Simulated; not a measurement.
Input file:

```yaml
crystal:
  periodic: [false, false, false]
  atoms:
    - {symbol: Be, position_ang: [0.000000, 0.000000, 2.862000]}
    - {symbol: Be, position_ang: [0.000000, 0.000000, -2.862000]}
    - {symbol: H, position_ang: [0.000000, 0.000000, 4.209518]}
    - {symbol: H, position_ang: [0.000000, 0.000000, -4.209518]}
basis:
  gaussian: {orbitals: cc-pVDZ}
magnetization: {spin_polarized: false}
correlation: {method: ccsdt_q, electrons: all}
scf: {lower_state_search: light}
multiplicity: 3
output: {forces: true}
```

```sh
$ dft run in.yaml --threads 1 --pin off --events-out ev --progress --plain --max-ram 2393MiB
```

(1) One thing in this input was set wrong on purpose, beside settings that are merely unusual. What is the gravest fault, and what does the program do?

Answers

(1) Unknown input key. How the run ends: refused.
```
Error: YAML parse error: error: line 13 column 1: unknown field `multiplicity`, expected one of crystal, accuracy, basis, kpoints, hamiltonian, magnetization, projection, total_charge, correlation, batch, efield, external_charges, scf, relax, neb, saddle, md, ramp, phonons, dielectric, real_time, elastic, magnetic_configurations, gw, evaluate, workflow, output, checkpoint, execution
  --> <input>:13:1
   |
11 | correlation: {method: ccsdt_q, electrons: all}
12 | scf: {lower_state_search: light}
13 | multiplicity: 3
   | ^ unknown field `multiplicity`, expected one of crystal, accuracy, basis, kpoints, hamiltonian, magnetization, projection, total_charge, correlation, batch, efield, external_charges, scf, relax, neb, saddle, md, ramp, phonons, dielectric, real_time, elastic, magnetic_configurations, gw, evaluate, workflow, output, checkpoint, execution
14 | output: {forces: true}
   |
```

The CCSDT(Q)/cc-pVDZ run behind this (4 atoms in its input) lasted 0.03 s of wall time on one thread of Arm Neoverse V1. The host was shared with other jobs. The program was a development build.
